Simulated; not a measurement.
Rock-salt AgCl, relaxed (plane waves) with several semilocal functionals. Each gives its own volume and its own elastic constant C11:

| level | V0 (Å³/atom) | elastic constant C11 (GPa) | ln V0 | ln C11 |
|---|---|---|---|---|
| LDA | 19.186 | 97.59 | 2.9542 | 4.5808 |
| r²SCAN | 21.311 | 70.08 | 3.0592 | 4.2496 |
| PBE | 22.089 | 52.25 | 3.0951 | 3.9560 |

**Question.** Fit a straight line to ln C11 against ln V0. What does it predict for PBEsol, whose volume is 20.208 Å³/atom?

**Answer.** With x = ln V0 and y = ln C11: means 3.03617 and 4.26213; Σ(Δx Δy) = -0.04445, Σ(Δx²) = 0.01072, so the slope is -4.15. At x = 3.0061 the line gives y = 4.26213 + (-4.15) × (3.0061 − 3.03617) = 4.3869, or 80.39 GPa. The run with PBEsol gives 77.05 GPa, -4.2 % from the line. The rows used scatter about it by up to 8.7 %, while the largest value lies 87 % above the smallest.

The program's density-functional and Hartree–Fock values are scalar-relativistic unless marked +SOC, with PAW data made under PBE.

The program is an electronic-structure code.
